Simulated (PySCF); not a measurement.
PySCF input for CH3F, SMILES CF, PBE/def2-TZVPD. Coordinates come from a r2SCAN-D4/def2-TZVP optimisation.

```python
import numpy as np
from pyscf import gto, scf, dft, lo
from pyscf.data import radii
from pyscf.prop.polarizability import rks as pol

mol = gto.M(
    atom='''
    C     0.00000000   -0.00000000    0.63476286
    F    -0.00000000    0.00000000   -0.75227930
    H     0.89522344    0.51685749    0.98731217
    H    -0.89522344    0.51685749    0.98731217
    H    -0.00000000   -1.03371498    0.98731217
    ''',
    basis='def2-TZVPD',
    charge=0,
    spin=0,
    symmetry=True,
    max_memory=1600,
    verbose=4,
)
mf = dft.RKS(mol, xc='pbe').density_fit(auxbasis='def2-universal-jkfit')
mf.grids.level = 3
mf.conv_tol = 1e-10
mf.max_cycle = 100
mf.kernel()
mf.analyze()

# [left out here: the lines that compute and print the populations, bond orders and multipoles]
```

Log of the run:

```
PySCF version 2.14.0

[INPUT] verbose = 4
[INPUT] num. atoms = 5
[INPUT] num. electrons = 18
[INPUT] charge = 0
[INPUT] spin (= nelec alpha-beta = 2S) = 0
[INPUT] symmetry True subgroup None
[INPUT] Mole.unit = angstrom
[INPUT] Symbol           X                Y                Z      unit          X                Y                Z       unit  Magmom
[INPUT]  1 C      0.000000000000   0.000000000000   0.634762860000 AA    0.000000000000   0.000000000000   1.199527959446 Bohr   0.0
[INPUT]  2 F      0.000000000000   0.000000000000  -0.752279300000 AA    0.000000000000   0.000000000000  -1.421601846180 Bohr   0.0
[INPUT]  3 H      0.895223440000   0.516857490000   0.987312170000 AA    1.691727121891   0.976719101530   1.865749600750 Bohr   0.0
[INPUT]  4 H     -0.895223440000   0.516857490000   0.987312170000 AA   -1.691727121891   0.976719101530   1.865749600750 Bohr   0.0
[INPUT]  5 H      0.000000000000  -1.033714980000   0.987312170000 AA    0.000000000000  -1.953438203060   1.865749600750 Bohr   0.0

nuclear repulsion = 37.2704927701702
point group symmetry = C3v, use subgroup Cs
symmetry origin: [ 0.00000000e+00  0.00000000e+00 -3.14954342e-09]
symmetry axis x: [ 8.66025402e-01 -5.00000003e-01  1.85879435e-16]
symmetry axis y: [-0.00000000e+00  3.71758869e-16  1.00000000e+00]
symmetry axis z: [-5.00000003e-01 -8.66025402e-01  3.21952624e-16]
num. orbitals of irrep A' = 68
num. orbitals of irrep A" = 36
number of shells = 42
number of NR pGTOs = 140
number of NR cGTOs = 104
basis = def2-TZVPD
ecp = {}


[settings echo left out]
init E= -139.620479999092
HOMO (A") = -0.374836796705247  LUMO (A') = -0.0235520657746373  gap/eV = 9.55894
cycle= 1 E= -139.615506374711  delta_E= 0.00497  |g|= 0.444  |ddm|= 1.46
HOMO (A") = -0.191519290599454  LUMO (A') = 0.00399596507190836  gap/eV = 5.32024
cycle= 2 E= -139.526483923832  delta_E= 0.089  |g|= 0.891  |ddm|= 0.684
HOMO (A") = -0.293606995224959  LUMO (A') = -0.000250294340825649  gap/eV = 7.98264
cycle= 3 E= -139.647450966865  delta_E= -0.121  |g|= 0.0802  |ddm|= 0.431
HOMO (A") = -0.297927111994997  LUMO (A') = -0.00415536011536563  gap/eV = 7.99394
cycle= 4 E= -139.648542370545  delta_E= -0.00109  |g|= 0.0364  |ddm|= 0.0547
HOMO (A") = -0.295603314425134  LUMO (A') = -0.00322535423444572  gap/eV = 7.95601
cycle= 5 E= -139.648823565327  delta_E= -0.000281  |g|= 0.00596  |ddm|= 0.0222
HOMO (A") = -0.296178894052365  LUMO (A') = -0.00334042503086879  gap/eV = 7.96854
cycle= 6 E= -139.64883056743  delta_E= -7e-06  |g|= 0.000345  |ddm|= 0.0047
HOMO (A") = -0.296177303669377  LUMO (A') = -0.00333902427504308  gap/eV = 7.96854
cycle= 7 E= -139.648830587328  delta_E= -1.99e-08  |g|= 4.93e-05  |ddm|= 0.000233
HOMO (A") = -0.296186215996161  LUMO (A') = -0.00334062557652419  gap/eV = 7.96873
cycle= 8 E= -139.648830587905  delta_E= -5.77e-10  |g|= 5.34e-06  |ddm|= 5.56e-05
HOMO (A") = -0.296186838689743  LUMO (A') = -0.00334125733786204  gap/eV = 7.96873
cycle= 9 E= -139.648830587911  delta_E= -6.54e-12  |g|= 4.04e-07  |ddm|= 5.43e-06
HOMO (A") = -0.29618677954597  LUMO (A') = -0.00334119554725477  gap/eV = 7.96873
Extra cycle  E= -139.648830587911  delta_E= 1.14e-13  |g|= 3.04e-07  |ddm|= 7.6e-07
converged SCF energy = -139.648830587911
**** SCF Summaries ****
Total Energy =                        -139.648830587911277
Nuclear Repulsion Energy =              37.270492770170151
One-electron Energy =                 -266.203564951614794
Two-electron Energy =                   89.284241593533380
Two-electron Coulomb Energy =          106.115370292058898
DFT Exchange-Correlation Energy =      -16.831128698525525
HOMO-LUMO gap [eV] =                     7.968734230441385
Wave-function symmetry = A'
occupancy for each irrep:     A'   A"
                               7    2
**** MO energy ****
MO #1 (A' #1), energy= -24.2430749605198 occ= 2
MO #2 (A' #2), energy= -9.95121509769895 occ= 2
MO #3 (A' #3), energy= -1.09191554299042 occ= 2
MO #4 (A' #4), energy= -0.635343776459351 occ= 2
MO #5 (A' #5), energy= -0.440721430441277 occ= 2
MO #6 (A" #1), energy= -0.428127898277993 occ= 2
MO #7 (A' #6), energy= -0.428127835979089 occ= 2
MO #8 (A' #7), energy= -0.296186943824438 occ= 2
MO #9 (A" #2), energy= -0.29618677954597 occ= 2
MO #10 (A' #8), energy= -0.00334119554725477 occ= 0
MO #11 (A' #9), energy= 0.0169287304519966 occ= 0
MO #12 (A' #10), energy= 0.0569342610116443 occ= 0
MO #13 (A" #3), energy= 0.0569343451423657 occ= 0
MO #14 (A' #11), energy= 0.0901468815530285 occ= 0
MO #15 (A' #12), energy= 0.0979732074412221 occ= 0
MO #16 (A" #4), energy= 0.097974414208494 occ= 0
MO #17 (A' #13), energy= 0.13016423184045 occ= 0
MO #18 (A" #5), energy= 0.130164511129478 occ= 0
MO #19 (A' #14), energy= 0.179916731440539 occ= 0
MO #20 (A' #15), energy= 0.199792587810862 occ= 0
MO #21 (A' #16), energy= 0.229256171642325 occ= 0
MO #22 (A' #17), energy= 0.240368444505938 occ= 0
MO #23 (A" #6), energy= 0.240368942480115 occ= 0
MO #24 (A' #18), energy= 0.252268565145086 occ= 0
MO #25 (A" #7), energy= 0.252268892231103 occ= 0
MO #26 (A" #8), energy= 0.277573749235933 occ= 0
MO #27 (A" #9), energy= 0.292190293680078 occ= 0
MO #28 (A' #19), energy= 0.292191022897123 occ= 0
MO #29 (A' #20), energy= 0.300944181148768 occ= 0
MO #30 (A' #21), energy= 0.324742235928742 occ= 0
MO #31 (A' #22), energy= 0.376058240015681 occ= 0
MO #32 (A" #10), energy= 0.376059048928218 occ= 0
MO #33 (A" #11), energy= 0.434126269813844 occ= 0
MO #34 (A' #23), energy= 0.434126400284473 occ= 0
MO #35 (A' #24), energy= 0.444299927321679 occ= 0
MO #36 (A' #25), energy= 0.524388914674233 occ= 0
MO #37 (A" #12), energy= 0.586255135146752 occ= 0
MO #38 (A' #26), energy= 0.586255973733909 occ= 0
MO #39 (A' #27), energy= 0.645002998756898 occ= 0
MO #40 (A' #28), energy= 0.667318619868417 occ= 0
MO #41 (A" #13), energy= 0.667319503137982 occ= 0
MO #42 (A' #29), energy= 0.679198079426325 occ= 0
MO #43 (A" #14), energy= 0.679198273853069 occ= 0
MO #44 (A' #30), energy= 0.6921874352473 occ= 0
MO #45 (A' #31), energy= 0.851461873298035 occ= 0
MO #46 (A" #15), energy= 0.85146304481318 occ= 0
MO #47 (A' #32), energy= 0.987051949675932 occ= 0
MO #48 (A' #33), energy= 1.00131731971749 occ= 0
MO #49 (A" #16), energy= 1.00131876564092 occ= 0
MO #50 (A' #34), energy= 1.07911671477707 occ= 0
MO #51 (A" #17), energy= 1.07911873099039 occ= 0
MO #52 (A' #35), energy= 1.1241497677556 occ= 0
MO #53 (A' #36), energy= 1.23157896506591 occ= 0
MO #54 (A" #18), energy= 1.51706901911212 occ= 0
MO #55 (A' #37), energy= 1.61364801610235 occ= 0
MO #56 (A" #19), energy= 1.61364842669095 occ= 0
MO #57 (A' #38), energy= 1.64731352434521 occ= 0
MO #58 (A" #20), energy= 1.79601744905948 occ= 0
MO #59 (A' #39), energy= 1.79601788480453 occ= 0
MO #60 (A' #40), energy= 1.85611036359954 occ= 0
MO #61 (A' #41), energy= 2.04564076658948 occ= 0
MO #62 (A' #42), energy= 2.05557616668418 occ= 0
MO #63 (A" #21), energy= 2.05557680009641 occ= 0
MO #64 (A' #43), energy= 2.27876974502112 occ= 0
MO #65 (A" #22), energy= 2.27877070526326 occ= 0
MO #66 (A' #44), energy= 2.30924233412482 occ= 0
MO #67 (A' #45), energy= 2.35006974553496 occ= 0
MO #68 (A" #23), energy= 2.35007195851295 occ= 0
MO #69 (A' #46), energy= 2.5158993765073 occ= 0
MO #70 (A" #24), energy= 2.5158996611159 occ= 0
MO #71 (A' #47), energy= 2.65513726117237 occ= 0
MO #72 (A" #25), energy= 2.65743806320433 occ= 0
MO #73 (A' #48), energy= 2.65744171625527 occ= 0
MO #74 (A' #49), energy= 2.88370090464019 occ= 0
MO #75 (A' #50), energy= 3.05262741043983 occ= 0
MO #76 (A" #26), energy= 3.05262754682179 occ= 0
MO #77 (A' #51), energy= 3.23928093531847 occ= 0
MO #78 (A" #27), energy= 3.23928106946003 occ= 0
MO #79 (A" #28), energy= 3.26032027064833 occ= 0
MO #80 (A' #52), energy= 3.2731683520377 occ= 0
MO #81 (A' #53), energy= 3.45243117566363 occ= 0
MO #82 (A" #29), energy= 3.45243237163697 occ= 0
MO #83 (A' #54), energy= 3.5183396132399 occ= 0
MO #84 (A' #55), energy= 3.72403534869812 occ= 0
MO #85 (A" #30), energy= 3.72403540489904 occ= 0
MO #86 (A' #56), energy= 3.98751115804033 occ= 0
MO #87 (A" #31), energy= 4.22943061244182 occ= 0
MO #88 (A' #57), energy= 4.22943113365611 occ= 0
MO #89 (A' #58), energy= 4.41617713014661 occ= 0
MO #90 (A' #59), energy= 5.1399665593391 occ= 0
MO #91 (A" #32), energy= 6.75049934288509 occ= 0
MO #92 (A' #60), energy= 6.75453344064581 occ= 0
MO #93 (A" #33), energy= 6.84730812307535 occ= 0
MO #94 (A' #61), energy= 6.84730868713529 occ= 0
MO #95 (A' #62), energy= 7.1420780403933 occ= 0
MO #96 (A" #34), energy= 7.14207876104411 occ= 0
MO #97 (A' #63), energy= 7.22790679148411 occ= 0
MO #98 (A' #64), energy= 8.37879434202495 occ= 0
MO #99 (A" #35), energy= 8.37884061094494 occ= 0
MO #100 (A" #36), energy= 8.60961814710983 occ= 0
MO #101 (A' #65), energy= 8.60961853601908 occ= 0
MO #102 (A' #66), energy= 9.12107013731956 occ= 0
MO #103 (A' #67), energy= 22.0931826755895 occ= 0
MO #104 (A' #68), energy= 56.798452504791 occ= 0
 ** Mulliken pop on meta-lowdin orthogonal AOs  **
 ** Mulliken pop  **
pop of  0 C 1s            1.99985
pop of  0 C 2s            1.02953
pop of  0 C 3s            0.00442
pop of  0 C 4s            0.00066
pop of  0 C 5s            0.00002
pop of  0 C 6s            0.00005
pop of  0 C 2px           1.15583
pop of  0 C 2py           1.15583
pop of  0 C 2pz           0.67782
pop of  0 C 3px           0.00332
pop of  0 C 3py           0.00332
pop of  0 C 3pz           0.00605
pop of  0 C 4px           0.00031
pop of  0 C 4py           0.00031
pop of  0 C 4pz           0.00052
pop of  0 C 3dxy          0.00087
pop of  0 C 3dyz          0.00461
pop of  0 C 3dz^2         0.00187
pop of  0 C 3dxz          0.00461
pop of  0 C 3dx2-y2       0.00087
pop of  0 C 4dxy          0.00030
pop of  0 C 4dyz          0.00013
pop of  0 C 4dz^2         0.00034
pop of  0 C 4dxz          0.00013
pop of  0 C 4dx2-y2       0.00030
pop of  0 C 5dxy          0.00013
pop of  0 C 5dyz          0.00020
pop of  0 C 5dz^2         0.00013
pop of  0 C 5dxz          0.00020
pop of  0 C 5dx2-y2       0.00013
pop of  0 C 4f-3          0.00108
pop of  0 C 4f-2          0.00005
pop of  0 C 4f-1          0.00009
pop of  0 C 4f+0          0.00105
pop of  0 C 4f+1          0.00009
pop of  0 C 4f+2          0.00005
pop of  0 C 4f+3          0.00000
pop of  1 F 1s            1.99995
pop of  1 F 2s            1.84954
pop of  1 F 3s            0.00416
pop of  1 F 4s            0.00044
pop of  1 F 5s            0.00009
pop of  1 F 6s            0.00015
pop of  1 F 2px           1.96096
pop of  1 F 2py           1.96096
pop of  1 F 2pz           1.50524
pop of  1 F 3px           0.00395
pop of  1 F 3py           0.00395
pop of  1 F 3pz           0.00087
pop of  1 F 4px           0.00018
pop of  1 F 4py           0.00018
pop of  1 F 4pz           0.00008
pop of  1 F 5px           0.00044
pop of  1 F 5py           0.00044
pop of  1 F 5pz           0.00052
pop of  1 F 3dxy          0.00001
pop of  1 F 3dyz          0.00101
pop of  1 F 3dz^2         0.00381
pop of  1 F 3dxz          0.00101
pop of  1 F 3dx2-y2       0.00001
pop of  1 F 4dxy          0.00001
pop of  1 F 4dyz          0.00010
pop of  1 F 4dz^2         0.00093
pop of  1 F 4dxz          0.00010
pop of  1 F 4dx2-y2       0.00001
pop of  1 F 5dxy          0.00001
pop of  1 F 5dyz          0.00008
pop of  1 F 5dz^2         0.00023
pop of  1 F 5dxz          0.00008
pop of  1 F 5dx2-y2       0.00001
pop of  1 F 4f-3          0.00000
pop of  1 F 4f-2          0.00000
pop of  1 F 4f-1          0.00006
pop of  1 F 4f+0          0.00017
pop of  1 F 4f+1          0.00006
pop of  1 F 4f+2          0.00000
pop of  1 F 4f+3          0.00000
pop of  2 H 1s            0.87030
pop of  2 H 2s            0.00478
pop of  2 H 3s            0.00282
pop of  2 H 2px           0.00067
pop of  2 H 2py           0.00037
pop of  2 H 2pz           0.00073
pop of  2 H 3px           0.00042
pop of  2 H 3py           0.00062
pop of  2 H 3pz           0.00101
pop of  3 H 1s            0.87030
pop of  3 H 2s            0.00478
pop of  3 H 3s            0.00282
pop of  3 H 2px           0.00067
pop of  3 H 2py           0.00037
pop of  3 H 2pz           0.00073
pop of  3 H 3px           0.00042
pop of  3 H 3py           0.00062
pop of  3 H 3pz           0.00101
pop of  4 H 1s            0.87030
pop of  4 H 2s            0.00478
pop of  4 H 3s            0.00282
pop of  4 H 2px           0.00022
pop of  4 H 2py           0.00082
pop of  4 H 2pz           0.00073
pop of  4 H 3px           0.00072
pop of  4 H 3py           0.00032
pop of  4 H 3pz           0.00101
 [note: PySCF takes these on meta-Lowdin orbitals]
 ** Mulliken atomic charges  **
charge of    0C =     -0.05507
charge of    1F =     -0.29980
charge of    2H =      0.11829
charge of    3H =      0.11829
charge of    4H =      0.11829
Dipole moment(X, Y, Z, Debye): -0.00000,  0.00000,  1.72434
Mulliken charges [-0.2583 -0.2425  0.1669  0.1669  0.1669] spin [0. 0. 0. 0. 0.]
lowdin charges [-0.1297 -0.0939  0.0745  0.0745  0.0745] spin [0. 0. 0. 0. 0.]
meta_lowdin charges [-0.0551 -0.2998  0.1183  0.1183  0.1183] spin [0. 0. 0. 0. 0.]
IAO charges [-0.1287 -0.3239  0.1508  0.1508  0.1508] spin [0. 0. 0. 0. 0.]
bond order C1-F2: Mayer 0.944, Wiberg (Lowdin) 2.127
bond order C1-H3: Mayer 0.963, Wiberg (Lowdin) 0.886
bond order F2-H3: Mayer 0.029, Wiberg (Lowdin) 0.181
bond order C1-H4: Mayer 0.963, Wiberg (Lowdin) 0.886
bond order F2-H4: Mayer 0.029, Wiberg (Lowdin) 0.181
bond order H3-H4: Mayer 0.013, Wiberg (Lowdin) 0.118
bond order C1-H5: Mayer 0.963, Wiberg (Lowdin) 0.886
bond order F2-H5: Mayer 0.029, Wiberg (Lowdin) 0.181
bond order H3-H5: Mayer 0.013, Wiberg (Lowdin) 0.118
bond order H4-H5: Mayer 0.013, Wiberg (Lowdin) 0.118
dipole / D [-0.      0.      1.7243] traceless quadrupole (Buckingham) / D A [[ 0.3953  0.      0.    ]
 [ 0.      0.3953 -0.    ]
 [ 0.     -0.     -0.7905]]
ESP charges [-0.1154 -0.19    0.1016  0.1016  0.1023]
Isotropic polarizability 17.9254487395
Polarizability anisotropy 1.63642108166
```

The calculation finished and met its thresholds.
